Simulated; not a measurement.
Input file for the program: R-SVWN5/def2-TZVPPD on C2H2 (SMILES C#C) with ghost functions. Files ending in .json are basis or fitting sets from the Basis Set Exchange.

Input:
```yaml
crystal:
  periodic: [false, false, false]
  atoms:
    - {symbol: C, position_ang: [-0.25987322, -0.20793215, 0.02192014]}
    - {symbol: C, position_ang: [0.69974007, 0.47245977, 0.24396862]}
    - {symbol: H, position_ang: [-1.11269020, -0.81227729, -0.17069917]}
    - {symbol: H, position_ang: [1.55059424, 1.07552747, 0.44889825]}
basis:
  gaussian:
    orbitals: def2-TZVPPD.json
    ghost_atoms:
      - {symbol: O, position_ang: [-1.22060124, -0.83755856, 3.10823029]}
      - {symbol: C, position_ang: [-0.29078035, -0.17549460, 3.31211907]}
      - {symbol: O, position_ang: [0.63622013, 0.48485794, 3.53382269]}
hamiltonian:
  xc: {name: SVWN5}
scf: {lower_state_search: off}
```

Output:

```
WARN dft: RAYON_NUM_THREADS=1 ignored (pool sized by the plan → 1); use --threads N
Functional definition: SVWN5
these checks for a lower state are left out or cut short: stability, starts, cluster_reference, orbital_swaps, neighbouring_geometries, increment
integrals: 0.11 GiB planned
986 factors; their error is unknown
mean field: 0.92 GiB planned
mean field evaluation 1: about -2078.4595 eV, gradient 5.2e1 eV
mean field evaluation 2: about -2071.2156 eV, gradient 7.2e1 eV
mean field evaluation 4: about -2085.0619 eV, gradient 5.8e-1 eV
mean field evaluation 8: about -2085.0486 eV, gradient 4.7e-2 eV
mean field -2085.04855955 eV, -76.6241212668 hartree, gradient 6.6e-6 eV, S^2 0.000000; 0 other end points of the search recorded, 0 dependent functions left out
reference -2085.04859731 eV, -76.6241226544 hartree; 7, 7 occupied and 218, 218 virtual orbitals, 986 factors
Total energy: -2085.04859731 eV, -76.6241226544 hartree
Checks for a lower state left out: stability, starts, cluster_reference, orbital_swaps, neighbouring_geometries, increment
```

Self-consistency was reached.

Cost: around 1.8 core-seconds (rough).
